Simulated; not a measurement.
A run for the program: U-CCSD(T)/def2-TZVPP on Na2, a point of a bond scan (R = 3.667 Å).

Input:
```yaml
crystal:
  periodic: [false, false, false]
  atoms:
    - {symbol: Na, position_ang: [-0.00000000, -0.00000000, -1.52777963]}
    - {symbol: Na, position_ang: [0.00000000, 0.00000000, 2.13889148]}
basis:
  gaussian:
    orbitals: def2-TZVPP
correlation: {method: ccsd_t, electrons: outside_noble_gas}
scf: {omitted_lower_state_checks: [cluster_reference]}
magnetization: {spin_polarized: true, initial_magnetization: 0}
```

### Question
What total energy does the run end on?

### Answer
-323.7263 hartree (reference determinant -323.7069, T1 diagnostic 0.259). Its determinant has ⟨S²⟩ = 0.65, a mixture of spin states.
